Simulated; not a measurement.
Final energies of carbonyl sulfide in kcal/mol relative to the state "singlet", each level at its own relaxed geometry (unnamed code in def2-TZVP; correlated levels with the program's default frozen cores; open shells unrestricted; singlets unrestricted at r2SCANh, unrestricted at CAM-B3LYP, restricted at MP2, restricted at CCSD(T)). Multiplicity 5 is not shown (unconverged, doubtful, dissociated or too high). A few starts can't show that the lowest structure is among them.

The multiplicity alone is fixed; the levels may sit in different spatial states of the open shells.

CCSD(T) started from a stationary point reached with r2SCANh/def2-TZVP; MP2 started from a stationary point reached with r2SCANh/def2-TZVP, and so inherits that basin.

The structure taken as zero, at frozen-core CCSD(T)/def2-TZVP:

```xyz
3

O     -1.2968     0.0218    -0.0257
C     -0.1358     0.0023    -0.0027
S      1.4326    -0.0241     0.0284
```
Charge 0, spin multiplicity 1.

```csv
state,ends at CCSD(T) as,r2SCANh,CAM-B3LYP,MP2,CCSD(T)
singlet,bonds of the start (C∞v),0.0,0.0,0.0,0.0
triplet,bonds of the start (Cs),73.6,73.3,84.1,76.2
```
